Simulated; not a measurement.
## bcc V: work function of the (110) face by level of theory

No measured value is used here.

```tsv
level (code)	value (eV)
LDA	(withheld)
PBE	4.72
PBEsol	4.85
r²SCAN	4.85
HSE06	4.96
```

Task: Fill in the missing entries.

Result: 
- LDA, value (eV): 5.01

Computed faces are unreconstructed. HSE06: exact exchange on metals is sensitive to the k mesh and can open a false gap. HSE06: the run warned that the count of filled bands differs between k points. Values are at the level's own equilibrium cell; HSE06 at the r²SCAN cell. The program's density-functional and Hartree–Fock values are scalar-relativistic unless marked +SOC, with PAW data made under PBE.
